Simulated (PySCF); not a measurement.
A species of formula C5H9F has this rotational fingerprint, computed with PBE0-D3(BJ)/def2-SVP geometry optimisation, gas phase in PySCF 2.14.0:

- Rotational constants: A = 5064, B = 2434, C = 1764 MHz
- Dipole components: |μa| = 1.56 D, |μb| = 0.18 D, |μc| = 0.87 D
- Inertial defect: -20.86 u·Å²
- κ: -0.59

Problem. Which structure is it? (One computed conformer of each.)
A. `[CH3:1]/[CH:2]=[C:3](/[CH3:4])[CH2:5][F:6]` with C2–C3–C5–F6 133°
B. `[CH3:1]/[CH:2]=[CH:3]\[C@H:4]([CH3:5])[F:6]` with C2–C3–C4–C5 -105°
C. `[CH3:1]/[CH:2]=[CH:3]/[C@@H:4]([CH3:5])[F:6]` with C2–C3–C4–C5 -119°
D. `CC(C)=C(C)F`
E. `[CH3:1][CH2:2][C:3]1([F:4])[CH2:5][CH2:6]1` with C1–C2–C3–F4 -60°
F. `[CH3:1][CH:2]([CH3:3])/[CH:4]=[CH:5]/[F:6]` with C1–C2–C4–C5 118°

Solution. A. It is C/C=C(/C)CF, an asymmetric top, point group C1. The candidates at the same level (rigid rotor, commonest isotopes):

```tsv
SMILES	A (MHz)	B (MHz)	C (MHz)	μa (D)	μb (D)	μc (D)	Δ (u·Å²)	point group	rotor
CC(C)/C=C/F	7358	1700	1498	1.44	0.00	0.65	-28.59	Cs	near-prolate asymmetric top
C/C=C\[C@H](C)F	6131	2000	1821	1.57	1.44	0.05	-57.62	C1	near-prolate asymmetric top
CCC1(F)CC1	5688	2792	2415	0.05	1.53	0.18	-60.66	C1	asymmetric top
C/C=C/[C@@H](C)F	7462	1884	1631	0.38	1.46	0.38	-26.04	C1	near-prolate asymmetric top
CC(C)=C(C)F	4669	3091	1927	0.59	1.38	0.00	-9.46	–	asymmetric top
C/C=C(/C)CF	5064	2434	1764	1.56	0.18	0.87	-20.86	C1	asymmetric top
```

`CC(C)=C(C)F` has B 27 % too high; `C/C=C\[C@H](C)F` has A 21 % too high; `C/C=C/[C@@H](C)F` has A 47 % too high; `CCC1(F)CC1` has C 37 % too high; `CC(C)/C=C/F` has A 45 % too high. No structure here is proved a minimum.

Timing: 6 timed runs behind this (PBE0-D3(BJ)/def2-SVP geometry optimisation; inputs of 15 atoms) took 29 to 63 s of wall time each (median 49 s), on one thread of Arm Neoverse V1 or Arm Neoverse V2 (where recorded). Some hosts were shared with other jobs, which can slow a run.
